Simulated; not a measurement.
Zinc-blende CdS (metastable phase), relaxed (plane waves) with several semilocal functionals. Each gives its own volume and its own bulk modulus:

```
level         V0 (Å³/atom)  bulk modulus (GPa)   ln V0   ln B0
------------  ------------  ------------------  ------  ------
PBEsol              24.697               61.44  3.2067  4.1181
r²SCAN+rVV10        25.031               63.10  3.2201  4.1447
PBE-D3(BJ)          25.061               58.93  3.2213  4.0764
r²SCAN-D4           25.097               62.39  3.2227  4.1334
PBE                 26.021               53.41  3.2589  3.9780
rVV10               26.115               55.28  3.2625  4.0124
```

**Question.** Fit a straight line to ln B0 against ln V0. What does it predict for PBE-D4, whose volume is 25.061 Å³/atom?

**Answer.** With x = ln V0 and y = ln B0: means 3.23203 and 4.07717; Σ(Δx Δy) = -0.006997, Σ(Δx²) = 0.002637, so the slope is -2.65. At x = 3.2213 the line gives y = 4.07717 + (-2.65) × (3.2213 − 3.23203) = 4.1056, or 60.68 GPa. The run with PBE-D4 gives 59.05 GPa, -2.7 % from the line. The rows used scatter about it by up to 3.7 %, while the largest value lies 18 % above the smallest. For comparison, PBE's own equation of state has B′ = 4.6, the slope −d ln B/d ln V at a fixed functional; the two needn't agree, since functionals also differ at one volume.

The program's density-functional and Hartree–Fock values are scalar-relativistic unless marked +SOC, with PAW data made under PBE.

The program is a first-principles code.
